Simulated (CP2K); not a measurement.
**PBE/6-31G(d) (spherical functions) run of C2H8N2 (1,1-dimethylhydrazine)**

Aim: the energy change on altering one bond length of C2H8N2 (1,1-dimethylhydrazine) at PBE/6-31G* (spherical functions), from 2 runs. 

Program for the calculation: CP2K 2026.2.

1 further run of the same task is left out (set aside as unsound or not needed).

## (1) Starting point

The species is C2H8N2 (12 atoms), meant as a singlet with charge 0. SMILES: `CN(C)N`. Geometry: relaxed at PBE0-D4/def2-TZVP. This is a higher conformer, about 14 kJ/mol above the lowest found by a separate search.

Bond lengths: C1–N2 1.445 Å, N2–C3 1.445 Å, N2–N4 1.451 Å, C1–H5 1.093 Å, C1–H6 1.103 Å, C1–H7 1.091 Å, C3–H8 1.091 Å, C3–H9 1.093 Å, C3–H10 1.102 Å, N4–H11 1.018 Å, N4–H12 1.018 Å. Some angles: C1–N2–C3 110.4°, C1–N2–N4 106.9°, C3–N2–N4 106.9°, N2–C1–H5 109.8°, N2–C1–H6 112.4°, N2–C1–H7 109.0°, N2–C3–H8 108.9°, N2–C3–H9 109.8°, N2–C3–H10 112.4°, N2–N4–H11 105.1°.

## (2) The energy at PBE/6-31G(d) (spherical functions)

The input, gas.inp:

```
&GLOBAL
  PROJECT gas
  RUN_TYPE ENERGY
  PRINT_LEVEL MEDIUM
&END GLOBAL

&FORCE_EVAL
  METHOD Quickstep
  &DFT
    BASIS_SET_FILE_NAME ./6_31gs.basis
    POTENTIAL_FILE_NAME POTENTIAL
    &QS
      METHOD GAPW
      EPS_DEFAULT 1.0E-10
    &END QS
    &MGRID
      CUTOFF 280
      REL_CUTOFF 50
      NGRIDS 4
    &END MGRID
    # cluster boundary conditions
    &POISSON
      PERIODIC NONE
      POISSON_SOLVER MULTIPOLE
    &END POISSON
    &SCF
      SCF_GUESS ATOMIC
      EPS_SCF 1.0E-06
      MAX_SCF 40
      &OT
        MINIMIZER DIIS
        PRECONDITIONER FULL_SINGLE_INVERSE
      &END OT
      &OUTER_SCF
        EPS_SCF 1.0E-06
        MAX_SCF 10
      &END OUTER_SCF
    &END SCF
    # exchange and correlation
    &XC
      &XC_FUNCTIONAL
        &GGA_X_PBE
        &END GGA_X_PBE
        &GGA_C_PBE
        &END GGA_C_PBE
      &END XC_FUNCTIONAL
    &END XC
    # extra output
    &PRINT
      &MOMENTS
        PERIODIC F
        REFERENCE COM
        MAX_MOMENT 1
      &END MOMENTS
      &MO_CUBES
        NLUMO 1
        NHOMO -1
        WRITE_CUBE F
      &END MO_CUBES
      &LOWDIN ON
      &END LOWDIN
      &HIRSHFELD OFF
      &END HIRSHFELD
    &END PRINT
  &END DFT
  # structure
  &SUBSYS
    &CELL
      ABC 9.9 11 10.3
      PERIODIC NONE
    &END CELL
    &COORD
      C     -0.549700     1.026070    -0.590450
      N      0.254390    -0.153100    -0.366640
      C      0.946400    -0.058140     0.898070
      N     -0.661470    -1.274130    -0.262710
      H     -1.058670     0.950230    -1.555230
      H     -1.310520     1.170400     0.194300
      H      0.103620     1.899360    -0.624140
      H      1.610560     0.807290     0.874430
      H      1.561150    -0.949160     1.052020
      H      0.253000     0.037910     1.749780
      H     -1.081640    -1.360410    -1.185440
      H     -0.067120    -2.096310    -0.183980
    &END COORD
    &TOPOLOGY
      &CENTER_COORDINATES
      &END CENTER_COORDINATES
    &END TOPOLOGY
    &KIND C
      BASIS_SET 6-31Gs
      POTENTIAL ALL
      LEBEDEV_GRID 194
      RADIAL_GRID 100
    &END KIND
    &KIND N
      BASIS_SET 6-31Gs
      POTENTIAL ALL
      LEBEDEV_GRID 194
      RADIAL_GRID 100
    &END KIND
    &KIND H
      BASIS_SET 6-31Gs
      POTENTIAL ALL
      LEBEDEV_GRID 194
      RADIAL_GRID 100
    &END KIND
  &END SUBSYS
&END FORCE_EVAL
```

On the command line:

```console
$ OMP_NUM_THREADS=1 cp2k.psmp -i gas.inp -o gas.out
```

Log:

```text
CP2K| version string:                                       CP2K version 2026.2
[...]
 GLOBAL| Method name                                                        CP2K
[...]
 GLOBAL| Run type                                                         ENERGY
[...]
 DFT| Spin restricted Kohn-Sham (RKS) calculation                            RKS
 DFT| Multiplicity                                                             1
[...]
 DFT| Charge                                                                   0
[...]
 FUNCTIONAL| GGA_X_PBE:
[...]
 FUNCTIONAL| GGA_C_PBE:
[...]
 QS| Method:                                                                GAPW
[...]
 QS| Density cutoff [a.u.]:                                                140.0
[...]
 QS| Relative density cutoff [a.u.]:                                        25.0
[...]
                             - Atoms:                                         12
[...]
                             - Spherical basis functions:                     72
[...]
 Number of electrons:                                                         34
[...]
     1 OT DIIS     0.80E-01    0.8     0.50762450      -178.3043620864 -1.78E+02
[...]
    18 OT DIIS     0.80E-01    0.8     0.00000063      -190.2165059504 -7.16E-12
  *** SCF run converged in    18 steps ***
[...]
  Overlap energy of the core charge distribution:               0.00000496105797
  Self energy of the core charge distribution:               -165.10843839542676
  Core Hamiltonian energy:                                    -25.07431876834809
  Hartree energy:                                              60.88879771497111
  Exchange-correlation energy:                                -11.83321246341041
[...]
                     Mulliken Population Analysis
 #  Atom  Element  Kind  Atomic population                           Net charge
       1     C        1          6.338253                             -0.338253
       2     N        2          7.263104                             -0.263104
       3     C        1          6.338018                             -0.338018
       4     N        2          7.586009                             -0.586009
       5     H        3          0.846300                              0.153700
       6     H        3          0.859265                              0.140735
       7     H        3          0.837267                              0.162733
       8     H        3          0.837017                              0.162983
       9     H        3          0.846192                              0.153808
      10     H        3          0.859147                              0.140853
      11     H        3          0.694548                              0.305452
      12     H        3          0.694880                              0.305120
[...]
  Dipole moment [Debye]
    X=  0.3819652E+00 Y= -0.1936229E+00 Z= -0.5306458E+00  Total=      0.6818887
[...]
 HOMO - LUMO gap [eV] :    5.243345
 ENERGY| Total FORCE_EVAL ( QS ) energy [hartree]           -190.216505950428171
[...]
```

Wall time 81 s (1 thread of Arm Neoverse V2, shared host); peak memory 0.62 GiB.

## (3) The distorted shape at the same level

The input, molecule.xyz:

```xyz
12

C      0.061083     1.117081     0.567322
N      0.865173    -0.062089     0.791132
C      1.557183     0.032871     2.055842
N     -0.050687    -1.183119     0.895062
H     -1.058670     0.950230    -1.555230
H     -0.699737     1.261411     1.352072
H      0.714403     1.990371     0.533632
H      2.221343     0.898301     2.032202
H      2.171933    -0.858149     2.209792
H      0.863783     0.128921     2.907552
H     -0.470857    -1.269399    -0.027668
H      0.543663    -2.005299     0.973792
```

The input, mol.inp:

```
&global
 project mol
 run_type ENERGY
 print_level MEDIUM
&end global

&force_eval
 method QS
 &dft
  basis_set_file_name ./6_31gs.basis
  potential_file_name POTENTIAL
  &qs
   method GAPW
   eps_default 1.0E-10
  &end qs
  &mgrid
   cutoff 280
   rel_cutoff 50
   ngrids 4
  &end mgrid
  &poisson
   periodic NONE
   poisson_solver MULTIPOLE
  &end poisson
  &scf
   scf_guess ATOMIC
   eps_scf 1.0E-06
   max_scf 30
   &ot
    minimizer DIIS
    preconditioner FULL_ALL
   &end ot
   &outer_scf
    eps_scf 1.0E-06
    max_scf 5
   &end outer_scf
  &end scf
  &xc
   &xc_functional
    &gga_x_pbe
    &end gga_x_pbe
    &gga_c_pbe
    &end gga_c_pbe
   &end xc_functional
  &end xc
  &print
   &moments
    periodic F
    reference COM
    max_moment 1
   &end moments
   &mo_cubes
    nlumo 3
    nhomo -1
    write_cube F
   &end mo_cubes
   &lowdin ON
   &end lowdin
   &hirshfeld OFF
   &end hirshfeld
  &end print
 &end dft
 &subsys
  &cell
   abc 10.3 11 11.5
   periodic NONE
  &end cell
  &topology
   coord_file_name molecule.xyz
   coord_file_format XYZ
   &center_coordinates
   &end center_coordinates
  &end topology
  &kind C
   basis_set 6-31Gs
   potential ALL
   lebedev_grid 194
   radial_grid 100
  &end kind
  &kind N
   basis_set 6-31Gs
   potential ALL
   lebedev_grid 194
   radial_grid 100
  &end kind
  &kind H
   basis_set 6-31Gs
   potential ALL
   lebedev_grid 194
   radial_grid 100
  &end kind
 &end subsys
&end force_eval
```

On the command line:

```console
$ OMP_NUM_THREADS=1 cp2k.psmp mol.inp > mol.out
```

Log (excerpt; [...] marks lines left out):

```text
CP2K| version string:                                       CP2K version 2026.2
[...]
 GLOBAL| Method name                                                        CP2K
[...]
 GLOBAL| Run type                                                         ENERGY
[...]
 DFT| Spin restricted Kohn-Sham (RKS) calculation                            RKS
 DFT| Multiplicity                                                             1
[...]
 DFT| Charge                                                                   0
[...]
 FUNCTIONAL| GGA_X_PBE:
[...]
 FUNCTIONAL| GGA_C_PBE:
[...]
 QS| Method:                                                                GAPW
[...]
 QS| Density cutoff [a.u.]:                                                140.0
[...]
 QS| Relative density cutoff [a.u.]:                                        25.0
[...]
                             - Atoms:                                         12
[...]
                             - Spherical basis functions:                     72
[...]
 Number of electrons:                                                         34
[...]
     1 OT DIIS     0.15E+00    0.9     0.36597585      -174.8946161674 -1.75E+02
[...]
    10 OT DIIS     0.15E+00    0.9     0.00000037      -190.0632085933 -2.56E-10
  *** SCF run converged in    10 steps ***
[...]
  Overlap energy of the core charge distribution:               0.00000415811674
  Self energy of the core charge distribution:               -165.10843839542676
  Core Hamiltonian energy:                                    -25.45621821077699
  Hartree energy:                                              61.25264457867233
  Exchange-correlation energy:                                -11.63431619587765
[...]
                     Mulliken Population Analysis
 #  Atom  Element  Kind  Atomic population                           Net charge
       1     C        1          6.180937                             -0.180937
       2     N        2          7.231301                             -0.231301
       3     C        1          6.354038                             -0.354038
       4     N        2          7.571353                             -0.571353
       5     H        3          1.141582                             -0.141582
[...]
  Dipole moment [Debye]
    X=  0.1777334E+01 Y= -0.9674522E+00 Z=  0.1826072E+01  Total=      2.7256957
[...]
 HOMO - LUMO gap [eV] :    1.481331
 ENERGY| Total FORCE_EVAL ( QS ) energy [hartree]           -190.063208593330501
[...]
```

It took 39 s on 1 thread of Arm Neoverse V2, shared host; peak memory 0.71 GiB.

## (4) Outcome

At PBE/6-31G* (spherical functions):

| quantity | value |
| --- | --- |
| first shape: total energy | -190.21651 Eh |
| first shape: dipole moment | 0.68 D |
| first shape: HOMO energy | -3.75 eV |
| first shape: LUMO energy | 1.49 eV |
| first shape: HOMO–LUMO gap | 5.24 eV |
| distorted shape: total energy | -190.06321 Eh |
| distorted shape: dipole moment | 2.73 D |
| distorted shape: HOMO energy | -4.55 eV |
| distorted shape: LUMO energy | -3.06 eV |
| distorted shape: HOMO–LUMO gap | 1.48 eV |
| energy change with the C1–H5 bond stretched from 1.093 to 2.406 Å | 4.171 eV |

What this shows: One bond (distorted shape) is far stretched, which a spin-restricted single reference describes badly; a broken-symmetry solution may lie lower. With the C1–H5 bond stretched from 1.093 to 2.406 Å the energy rises by 4.17 eV (402 kJ/mol). The first shape isn't relaxed at this level, so the change isn't measured from a minimum. A restricted reference can't describe the breaking bond well at this length.
